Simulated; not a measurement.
Input file:

```yaml
crystal:
  periodic: [false, false, false]
  atoms:
    - {symbol: N, position_ang: [0.000684, -0.168790, 0.706293]}
    - {symbol: O, position_ang: [-0.000149, 0.141961, -0.618358]}
    - {symbol: H, position_ang: [0.047815, 0.802613, 1.089515]}
    - {symbol: H, position_ang: [-0.054962, -0.710442, -1.089004]}
basis:
  gaussian: {orbitals: cc-pVDZ}
magnetization: {spin_polarized: false, initial_magnetization: 1}
hamiltonian: {xc: r2scan}
correlation: {method: sc_nevpt2, electrons: all, active_space: {window: {electrons: 3, orbitals: 3}}}
accuracy: high
```

```sh
$ dft run in.yaml --threads 1 --pin off --events-out ev --progress --plain --max-ram 2393MiB
```

Task: One thing in this input was set wrong on purpose, beside settings that are merely unusual. What is the gravest fault, and what does the program do?

Result: Active space on a functional. How the run ends: refused.
```
Error: invalid value for `correlation.active_space`: it starts from restricted Hartree–Fock orbitals; set hamiltonian.xc: hf without magnetization.spin_polarized
```

Time and hardware: the calculation behind this (4 atoms in its input) lasted 0.03 s of wall time on one thread of Arm Neoverse V1. The host was shared, so the time is rough. The program was a development build.
